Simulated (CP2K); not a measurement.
# N2H3 (hydrazinyl radical) at GFN2-xTB

Aim: the energy change on altering one bond length of N2H3 (hydrazinyl radical) at GFN2-xTB, from 2 runs. 

Program for the calculation: CP2K 2026.2.

1 further run of the same task is left out (it didn't finish).

## (1) The system as given

N2H3: 5 atoms, total charge 0, spin state doublet. SMILES: `[NH]N`. The coordinates come from a PBE0-D4/def2-TZVP relaxation. This is one conformer, not always the lowest.

Bond lengths: N1–N2 1.338 Å, N1–H3 1.022 Å, N2–H4 1.007 Å, N2–H5 1.012 Å. Angles: N1–N2–H4 113.9°, N1–N2–H5 120.9°, N2–N1–H3 106.0°, H4–N2–H5 114.6°.

## (2) A single-point energy at GFN2-xTB

File molecule.pdb:

```
HETATM    1 N    MOL A   1      -0.188  -0.818   0.454  1.00  0.00           N
HETATM    2 N    MOL A   1      -0.129   0.236  -0.368  1.00  0.00           N
HETATM    3 H    MOL A   1       0.760  -0.951   0.811  1.00  0.00           H
HETATM    4 H    MOL A   1      -1.031   0.592  -0.640  1.00  0.00           H
HETATM    5 H    MOL A   1       0.587   0.942  -0.257  1.00  0.00           H
END
```

File run.inp:

```
&GLOBAL
    PROJECT_NAME run
    RUN_TYPE ENERGY
    PRINT_LEVEL MEDIUM
&END

&FORCE_EVAL
    METHOD QUICKSTEP
    &DFT
        MULTIPLICITY 2
        UNRESTRICTED_KOHN_SHAM T
        &QS
            METHOD XTB
            EPS_DEFAULT 1.0E-10
            &XTB
                GFN_TYPE TBLITE
                &TBLITE
                    METHOD GFN2
                &END
                CHECK_ATOMIC_CHARGES F
            &END
        &END
        &POISSON
            PERIODIC NONE
            POISSON_SOLVER ANALYTIC
        &END
        &SCF
            SCF_GUESS ATOMIC
            EPS_SCF 1.0E-07
            MAX_SCF 150
            ADDED_MOS 4
            &DIAGONALIZATION
                ALGORITHM STANDARD
            &END
            &MIXING
                METHOD DIRECT_P_MIXING
                ALPHA 0.4
            &END
            &SMEAR ON
                METHOD FERMI_DIRAC
                ELECTRONIC_TEMPERATURE [K] 300
                FIXED_MAGNETIC_MOMENT 1.0
            &END
        &END
        &PRINT
            &MOMENTS
                PERIODIC F
                REFERENCE COM
                MAX_MOMENT 1
            &END
            &MO ON
                ENERGIES T
                OCCUPATION_NUMBERS T
                NDIGITS 6
                &EACH
                    QS_SCF 0
                &END
                ADD_LAST NUMERIC
            &END
            &HIRSHFELD OFF
            &END
        &END
    &END
    &SUBSYS
        &CELL
            ABC 9.8 9.9 9.5
            PERIODIC NONE
        &END
        &TOPOLOGY
            COORD_FILE_NAME molecule.pdb
            COORD_FILE_FORMAT PDB
            CONN_FILE_FORMAT OFF
            &CENTER_COORDINATES
            &END
        &END
    &END
&END
```

On the command line:

```sh
$ OMP_NUM_THREADS=1 cp2k.psmp -i run.inp -o run.out
```

Output:

```text
CP2K| version string:                                       CP2K version 2026.2
[...]
 GLOBAL| Method name                                                        CP2K
[...]
 GLOBAL| Run type                                                         ENERGY
[...]
                             - Atoms:                                          5
[...]
                             - Spherical basis functions:                     11
[...]
 Number of electrons:                                                          7
[...]
  *** SCF run converged in    14 steps ***
[...]
  Fermi energy:                                                -0.17533346185879
[...]
 TB_DIPOLE| Moment [Debye]          0.39975314       1.62585840      -0.64375000
 TB_DIPOLE| Derivative [a.u.]       0.00000000       0.00000000       0.00000000
[...]
 ENERGY| Total FORCE_EVAL ( QS ) energy [hartree]             -7.267119210183273
[...]
```

It took 0.3 s on 1 thread of Arm Neoverse V1, shared host.

## (3) The distorted shape at the same level

File molecule.pdb:

```
HETATM    1 N    MOL A   1      -0.205  -1.134   0.701  1.00  0.00           N
HETATM    2 N    MOL A   1      -0.129   0.236  -0.368  1.00  0.00           N
HETATM    3 H    MOL A   1       0.742  -1.268   1.058  1.00  0.00           H
HETATM    4 H    MOL A   1      -1.031   0.592  -0.640  1.00  0.00           H
HETATM    5 H    MOL A   1       0.587   0.942  -0.257  1.00  0.00           H
END
```

File gas.inp:

```
&GLOBAL
 PROJECT_NAME gas
 RUN_TYPE ENERGY
 PRINT_LEVEL MEDIUM
&END

&FORCE_EVAL
 METHOD QUICKSTEP
 &DFT
  CHARGE 0
  MULTIPLICITY 2
  UKS T
  # Quickstep
  &QS
   METHOD XTB
   EPS_DEFAULT 1.0E-10
   &XTB
    GFN_TYPE TBLITE
    &TBLITE
     METHOD GFN2
    &END
    CHECK_ATOMIC_CHARGES F
   &END
  &END
  &POISSON
   PERIODIC NONE
   POISSON_SOLVER ANALYTIC
  &END
  &SCF
   SCF_GUESS ATOMIC
   EPS_SCF 1.0E-07
   MAX_SCF 150
   ADDED_MOS 4
   &DIAGONALIZATION
    ALGORITHM STANDARD
   &END
   &MIXING
    METHOD DIRECT_P_MIXING
    ALPHA 0.4
   &END
   &SMEAR ON
    METHOD FERMI_DIRAC
    ELECTRONIC_TEMPERATURE [K] 300
    FIXED_MAGNETIC_MOMENT 1.0
   &END
  &END
  # extra output
  &PRINT
   &MOMENTS
    PERIODIC F
    REFERENCE COM
    MAX_MOMENT 1
   &END
   &MO ON
    ENERGIES T
    OCCUPATION_NUMBERS T
    NDIGITS 6
    &EACH
     QS_SCF 0
    &END
    ADD_LAST NUMERIC
   &END
   &HIRSHFELD OFF
   &END
  &END
 &END
 # atoms, cell and kinds
 &SUBSYS
  &CELL
   ABC [angstrom] 9.8 10.2 9.7
   PERIODIC NONE
  &END
  &TOPOLOGY
   COORD_FILE_NAME molecule.pdb
   COORD_FILE_FORMAT PDB
   CONN_FILE_FORMAT OFF
   &CENTER_COORDINATES
   &END
  &END
 &END
&END
```

On the command line:

```sh
$ OMP_NUM_THREADS=1 cp2k.psmp -i gas.inp > gas.out 2>&1
```

Output:

```text
CP2K| version string:                                       CP2K version 2026.2
[...]
 GLOBAL| Method name                                                        CP2K
[...]
 GLOBAL| Run type                                                         ENERGY
[...]
                             - Atoms:                                          5
[...]
                             - Spherical basis functions:                     11
[...]
 Number of electrons:                                                          7
[...]
  *** SCF run converged in    17 steps ***
[...]
  Fermi energy:                                                -0.33276523569206
[...]
 TB_DIPOLE| Moment [Debye]          0.51124273       1.43438774      -0.40758852
 TB_DIPOLE| Derivative [a.u.]       0.00000000       0.00000000       0.00000000
[...]
 ENERGY| Total FORCE_EVAL ( QS ) energy [hartree]             -7.195760294525836
[...]
```

Wall time 0.3 s (1 thread of Arm Neoverse V1, shared host).

## (4) Outcome

At GFN2-xTB:

```
                                                         quantity         value
                                        first shape: total energy   -7.26712 Eh
           first shape: dipole moment (from atomic charges alone)        1.79 D
                  first shape: HOMO energy (highest over α and β)      -8.78 eV
                   first shape: LUMO energy (lowest over α and β)      -7.94 eV
                                   first shape: dispersion energy  -2.41 kJ/mol
                                    distorted shape: total energy   -7.19576 Eh
       distorted shape: dipole moment (from atomic charges alone)        1.58 D
              distorted shape: HOMO energy (highest over α and β)     -10.56 eV
               distorted shape: LUMO energy (lowest over α and β)      -9.68 eV
                               distorted shape: dispersion energy  -2.34 kJ/mol
energy change with the N1–N2 bond stretched from 1.338 to 1.739 Å      1.942 eV
```

With the N1–N2 bond stretched from 1.338 to 1.739 Å the energy rises by 1.94 eV (187 kJ/mol). The first shape isn't relaxed at this level, so the change isn't measured from a minimum. The dipole (first shape) comes from point charges on the atoms alone, without atomic dipoles, so it is partial. The dipole (distorted shape) comes from point charges on the atoms alone, without atomic dipoles, so it is partial.
